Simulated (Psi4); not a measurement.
# [HSO2]− (SMILES O=[SH][O-]) at BP86/def2-SVP (ints tolerance 1e-08, sweep point 4)

Aim: the vertical ionisation energy of [HSO2]− at BP86/def2-SVP (ints tolerance 1e-08, sweep point 4), from 2 runs. 

The calculation is run with Psi4 1.11.

### 1 The structure to begin with

The species is [HSO2]− (4 atoms), meant as a singlet with charge -1. As SMILES, `O=[SH][O-]`. Geometry: relaxed at GFN2-xTB.

Bond lengths: O1–S2 1.485 Å, S2–O3 1.486 Å, S2–H4 1.617 Å. Angles: O1–S2–O3 112.7°, O1–S2–H4 101.0°, O3–S2–H4 101.0°.

### 2 A single-point energy at BP86/def2-SVP (ints tolerance 1e-08, sweep point 4)

Contents of ho2s.in:

```
memory 1600 mb

molecule {
  -1 1
  O     -2.26430764     0.14889152     1.38027486
  S     -0.37618778    -0.55712906    -0.57203900
  O      1.90389907    -1.77859133     0.51863533
  H      0.73659635     2.18682887    -1.32687120
  units bohr
  symmetry c1
}

set globals {
  basis def2-SVP
  puream true
  scf_type direct
  dft_radial_points 99
  dft_spherical_points 590
  ints_tolerance 1e-08
  maxiter 60
}

e = energy("bp86")
print_variables()
```

The run is started by

```sh
$ psi4 ho2s.in ho2s.out -n 1
```

ho2s.out:

```text
[...]
  Running in c1 symmetry.
[...]
  Nuclear repulsion =  113.677888536727153
[...]
  Multiplicity = 1
[...]
  Nalpha       = 17
  Nbeta        = 17
[...]
    Number of basis functions: 51
[...]
   @DF-RKS iter   1:  -548.59977482294778    3.48257e-01   1.97698e-02 ADIIS/DIIS
[...]
   @RKS iter  12:  -549.00298896237723   -4.43160e-08   4.26953e-07 DIIS
[...]
    Orbital Energies [Eh]
    ---------------------
    Doubly Occupied:
       1A    -87.968493     2A    -18.497855     3A    -18.497749
       4A     -7.546459     5A     -5.573473     6A     -5.573173
       7A     -5.566192     8A     -0.724251     9A     -0.622947
      10A     -0.300352    11A     -0.173759    12A     -0.136476
      13A     -0.131584    14A     -0.014823    15A     -0.011648
      16A      0.005897    17A      0.061572
[...]
  @RKS Final Energy:  -549.00298896237723
   => Energetics <=
    Nuclear Repulsion Energy =            113.6778885367271528
    One-Electron Energy =                -991.7705615432523700
    Two-Electron Energy =                 372.6971056068393864
    DFT Exchange-Correlation Energy =     -43.6074215626913428
    Empirical Dispersion Energy =           0.0000000000000000
    VV10 Nonlocal Energy =                  0.0000000000000000
    Total Energy =                       -549.0029889623772306
[...]
 Multipole Moments:
 ------------------------------------------------------------------------------------
     Multipole            Electronic (a.u.)      Nuclear  (a.u.)        Total (a.u.)
 ------------------------------------------------------------------------------------
 L = 1.  Multiply by 2.5417464519 to convert [e a0] to [Debye]
 Dipole X            :         -0.7690475            0.4944328           -0.2746147
 Dipole Y            :         -1.7873545            1.4033751           -0.3839794
 Dipole Z            :          0.2825654           -0.7466108           -0.4640454
 Magnitude           :                                                    0.6619604
[...]
```

Wall time 6.3 s (1 thread of Intel Xeon Platinum 8375C at 2.90GHz (Ice Lake), shared host); peak memory 0.51 GiB.

### 3 Doublet neutral HSO2, same level

Contents of input.dat:

```
memory 1600 MB

molecule {
  0 2
  O     -2.26430764     0.14889152     1.38027486
  S     -0.37618778    -0.55712906    -0.57203900
  O      1.90389907    -1.77859133     0.51863533
  H      0.73659635     2.18682887    -1.32687120
  units bohr
  symmetry c1
}

set {
  basis                def2-SVP
  reference            uks
  puream               true
  scf_type             direct
  dft_radial_points    99
  dft_spherical_points 590
  ints_tolerance       1e-08
  maxiter              150
}

e, wfn = energy("bp86", return_wfn=True)
```

The run is started by

```sh
$ psi4 input.dat output.dat -n 1
```

output.dat:

```text
[...]
  Running in c1 symmetry.
[...]
  Nuclear repulsion =  113.677888536727153
[...]
  Multiplicity = 2
[...]
  Nalpha       = 17
  Nbeta        = 16
[...]
    Number of basis functions: 51
[...]
   @DF-UKS iter   1:  -548.58305244128474    3.64980e-01   1.79638e-02 DIIS/ADIIS
[...]
   @UKS iter  13:  -548.92756373822692   -3.66445e-08   6.12291e-07 DIIS
[...]
   @S^2 Observed:                7.556855983E-01
[...]
    Orbital Energies [Eh]
    ---------------------
    Alpha Occupied:
       1A    -88.276405     2A    -18.812106     3A    -18.812030
       4A     -7.855459     5A     -5.881622     6A     -5.880675
       7A     -5.878245     8A     -1.028882     9A     -0.929102
      10A     -0.604670    11A     -0.475288    12A     -0.430821
      13A     -0.423803    14A     -0.316745    15A     -0.309349
      16A     -0.285892    17A     -0.253119
    Alpha Virtual:
      18A     -0.084171    19A      0.012792    20A      0.035236
      21A      0.304862    22A      0.330411    23A      0.487417
      24A      0.520553    25A      0.537639    26A      0.560931
[...]
  @UKS Final Energy:  -548.92756373822692
   => Energetics <=
    Nuclear Repulsion Energy =            113.6778885367271528
    One-Electron Energy =                -981.9042956989067079
    Two-Electron Energy =                 362.5270227023892176
    DFT Exchange-Correlation Energy =     -43.2281792784365422
    Empirical Dispersion Energy =           0.0000000000000000
    VV10 Nonlocal Energy =                  0.0000000000000000
    Total Energy =                       -548.9275637382269224
[...]
 Multipole Moments:
 ------------------------------------------------------------------------------------
     Multipole            Electronic (a.u.)      Nuclear  (a.u.)        Total (a.u.)
 ------------------------------------------------------------------------------------
 L = 1.  Multiply by 2.5417464519 to convert [e a0] to [Debye]
 Dipole X            :         -0.4982494            0.4944328           -0.0038166
 Dipole Y            :         -0.9927463            1.4033751            0.4106287
 Dipole Z            :         -0.1874170           -0.7466108           -0.9340278
 Magnitude           :                                                    1.0203129
[...]
```

Wall time 8.4 s (1 thread of Intel Xeon Platinum 8375C at 2.90GHz (Ice Lake), shared host); peak memory 0.51 GiB.

### 4 Results

Level: BP86/def2-SVP (ints tolerance 1e-08, sweep point 4).

| quantity | value |
| --- | --- |
| singlet [HSO2]−: total energy | -549.00299 Eh |
| singlet [HSO2]−: HOMO energy | 1.68 eV |
| singlet [HSO2]−: LUMO energy | 5.42 eV |
| singlet [HSO2]−: HOMO–LUMO gap (to an unbound level, set by the basis) | 3.74 eV |
| doublet neutral HSO2: total energy | -548.92756 Eh |
| doublet neutral HSO2: dipole moment | 2.59 D |
| doublet neutral HSO2: HOMO energy (highest over α and β) | -6.89 eV |
| doublet neutral HSO2: LUMO energy (lowest over α and β) | -5.79 eV |
| doublet neutral HSO2: ⟨S²⟩ | 0.756 |
| vertical ionisation energy (to the doublet neutral) | 2.052 eV |

What this shows: Removing an electron at fixed nuclei costs 2.05 eV (47 kcal/mol). −ε(HOMO) before ionisation, -1.68 eV, is 3.73 eV below this ionisation energy. The HOMO (singlet [HSO2]−) lies at positive energy, 1.68 eV, as semi-local functionals often give for anions; only total energies tell whether the electron is bound.
